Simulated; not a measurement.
The input, for the program:

```yaml
crystal:
  periodic: [false, false, false]
  atoms:
    - {symbol: P, position_ang: [0.000000, 0.000000, 1.637183]}
    - {symbol: Ga, position_ang: [0.000000, 0.000000, -0.685019]}
    - {symbol: H, position_ang: [0.000000, -1.364953, -1.462469]}
    - {symbol: H, position_ang: [0.000000, 1.364953, -1.462469]}
basis:
  gaussian: {orbitals: def2-mTZVP}
magnetization: {spin_polarized: false, initial_magnetization: 4}
hamiltonian: {xc: {name: PBE0}}
correlation: {method: ccsd_t, electrons: outside_noble_gas, diis_vectors: 2}
scf: {lower_state_search: light}
```

```sh
$ dft run in.yaml --threads 1 --pin off --events-out ev --progress --plain --max-ram 2393MiB
```

**Question.** Roughly how long does this take on 1 thread of AMD EPYC, shared host, and how much host memory?

**Answer.** 13 s wall and 0.19 GiB.

```
576 factors; integrals over basis functions are off by at most 6.3e-4 eV
mean field evaluation 1: about -61681.9746 eV, gradient 2.1e1 eV
mean field evaluation 2: about -61681.9735 eV, gradient 2.1e1 eV
mean field evaluation 4: about -61682.4735 eV, gradient 9.5e0 eV
mean field evaluation 8: about -61682.9951 eV, gradient 1.2e-1 eV
mean field evaluation 16: about -61682.9951 eV, gradient 2.9e-5 eV
mean field evaluation 32: about -61682.9181 eV, gradient 3.1e0 eV
mean field -61682.99511873 eV, -2266.8082603774 hartree, gradient 1.3e-6 eV, S^2 6.000000; 3 other end points of the search recorded, 0 dependent functions left out
19 core orbitals not correlated: weight in the atoms' cores, before any rotation towards them, 0.994 or more for the frozen orbitals, at most 0.005 for the correlated occupied ones
reference -61632.58308220 eV, -2264.9556522056 hartree; 7, 3 occupied and 38, 42 virtual orbitals, 576 factors
second order -3.58799239 eV of doubles, -0.26892771 eV of singles
cycle   1  -4.38803175 eV  change   -5.4e-1 eV  update   7.1e-2
cycle   2  -4.59476552 eV  change   -2.1e-1 eV  update   2.5e-2
cycle   3  -4.64339898 eV  change   -4.9e-2 eV  update   9.9e-3
cycle   4  -4.64845622 eV  change   -5.1e-3 eV  update   3.5e-3
cycle   5  -4.64729739 eV  change    1.2e-3 eV  update   1.5e-3
cycle   6  -4.64688533 eV  change    4.1e-4 eV  update   6.0e-4
cycle   7  -4.64627892 eV  change    6.1e-4 eV  update   2.5e-4
cycle   8  -4.64621427 eV  change    6.5e-5 eV  update   1.4e-4
cycle   9  -4.64617061 eV  change    4.4e-5 eV  update   6.1e-5
cycle  10  -4.64616827 eV  change    2.3e-6 eV  update   3.7e-5
cycle  11  -4.64615506 eV  change    1.3e-5 eV  update   1.5e-5
cycle  12  -4.64615820 eV  change   -3.1e-6 eV  update   8.5e-6
perturbative correction -0.13271191 eV, -0.0048770728 hartree
Total energy: -61637.36195232 eV, -2265.1312724431 hartree
```
